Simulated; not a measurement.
**How the smallest direct gap on the k points sampled of SnSe (Pnma, No. 62) moves with the method**

No measured gap is used here.

```csv
level (code),value (eV),cell (Å³/atom)
LDA,0.44,25.13
PBE,0.91,28.30
PBEsol,0.47,25.87
PBE-D3(BJ),…,26.24
r²SCAN,1.40,28.28
r²SCAN+rVV10,1.15,27.18
HSE06,1.45,27.85
PBE0,…,25.88
r²SCAN0,…,25.88
G0W0@HSE06,1.83,26.41
G0W0@PBEsol,1.21,26.41
```

Some entries are withheld; supply them.


- PBE-D3(BJ), value (eV): 0.54
- PBE0, value (eV): 1.51
- r²SCAN0, value (eV): 1.73

At these levels the smallest gap is indirect and lower: LDA 0.33, PBE 0.62, PBEsol 0.36, PBE-D3(BJ) 0.43, r²SCAN 1.01, r²SCAN+rVV10 0.86, HSE06 1.16, PBE0 1.41, r²SCAN0 1.62, G0W0@HSE06 1.62, G0W0@PBEsol 0.92 eV. Computed values are for a static lattice. Spin–orbit coupling is included only where a level's name says +SOC; with heavier elements it mostly lowers gaps and can invert bands.  LDA: LDA has no dispersion term either, though it tends to give short spacings of layers, chains or molecules. PBE, r²SCAN, HSE06: for a layered or molecular solid the relaxed cell lies over 5 % above the published volume, where the minimum can be shallow. PBE, PBEsol, r²SCAN, HSE06, PBE0, r²SCAN0: the cell comes from a level without a dispersion term, which matters for the spacing of layers, chains or molecules. G0W0@HSE06, G0W0@PBEsol: filled d or f shells below the valence bands can shift G0W0 gaps through exchange with them, which wasn't tested here. G0W0@HSE06: GW on a hybrid start was not checked against another program. G0W0@HSE06: the correction to the complete basis was taken at k points off the band edges. Values are at the level's own relaxed cell; PBE0 at the PBEsol cell; r²SCAN0 at the PBEsol cell; G0W0@HSE06 at the measured cell; G0W0@PBEsol at the measured cell. Cutoffs and k meshes differ between the levels, and the smallest direct gap depends on which k points are sampled: for G0W0@PBEsol, before the correction to the complete basis, it falls from 1.41 eV on a 2×4×4 mesh to 1.02 eV on 2×6×6. G0W0@HSE06 was run only up to 2×4×4, so its direct gap may be several tenths of an eV too high and shouldn't be compared with that of G0W0@PBEsol. The program's density-functional and Hartree–Fock values are scalar-relativistic unless marked +SOC, with PAW data made under PBE.
